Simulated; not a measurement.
System: C₂H₄Cl, charge 0, doublet. C2H4Cl (SMILES [CH2]CCl, doublet).
B3LYP-D3(BJ)/def2-TZVP minimum from the program:
```
C
H 1 1.0854
H 1 1.0854 2 110.78
C 1 1.4545 2 113.91 3 -129.98
H 4 1.0807 1 120.31 2 -31.97
H 4 1.0807 5 118.26 1 167.92
Cl 1 1.8760 2 103.74 3 110.75
```
Charge 0, spin multiplicity 2.

Atomisation energy term by term, kcal/mol (programs: the program). UHF or UKS for unpaired electrons; spin-orbit terms are left out. Correlated methods leave the cores frozen. Rows without X2C or -DK are non-relativistic. CBS(X,Y): correlation extrapolated as X^-3, Hartree-Fock from the larger set. A bracket is a step between two methods taken in the basis named. '+ core + X2C': CCSD(T) terms for core correlation (cc-pwCVTZ, 1s frozen past Ne) and scalar relativity (cc-pVTZ-DK). Where a partner has so few electrons that a lower coupled-cluster level is exact, that level stands in.

```tsv
term	basis	kcal/mol
Hartree-Fock	cc-pV(Q+d)Z	439.24
CCSD correlation	CBS(cc-pV(T+d)Z,cc-pV(Q+d)Z)	133.91
(T)	CBS(cc-pV(T+d)Z,cc-pV(Q+d)Z)	8.75
CCSDT(Q) - CCSD(T)	cc-pV(D+d)Z	0.44
core correlation	cc-pwCVTZ	2.24
scalar relativity	X2C, cc-pVTZ-DK	-0.51
minus zero-point energy	B3LYP-D3(BJ)/def2-TZVP, harmonic	-32.62
sum: D0		551.4
```
